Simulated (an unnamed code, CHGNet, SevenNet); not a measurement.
Equilibrium lattice constant a of bcc Hf (high-temperature phase) at several levels of theory

No measured value is used here.

```
level (code)      value (Å)
---------------  ----------
CHGNet 0.3.0          3.530
CHGNet-r²SCAN         3.520
SevenNet-l3i5         3.542
LDA (unnamed code)          3.446
PBE (unnamed code)     (withheld)
PBEsol (unnamed code)       3.494
r²SCAN (unnamed code)       3.543
HSE06 (unnamed code)   (withheld)
```

Problem. Some entries are withheld; supply them.

Solution. 
- PBE (unnamed code), value (Å): 3.549
- HSE06 (unnamed code), value (Å): 3.573

Density-functional levels without +SOC have no spin–orbit coupling. CHGNet 0.3.0, CHGNet-r²SCAN, SevenNet-l3i5, LDA, PBE, PBEsol, r²SCAN, HSE06: the relaxation could not lower the start's symmetry, so the cell can be a saddle point above a distorted one. LDA, PBE, PBEsol, r²SCAN, HSE06: symmetry holds this phase in the static calculation, where it need not be a minimum. HSE06: exact exchange on metals is sensitive to the k mesh and can open a false gap. K meshes differ between the levels. The unnamed code's density-functional and Hartree–Fock values are scalar-relativistic unless marked +SOC, with PAW data made under PBE.

Machine-learned potentials (CHGNet 0.3.0, CHGNet-r²SCAN, SevenNet-l3i5) are trained on DFT data: a solid inside that data is no test of them.
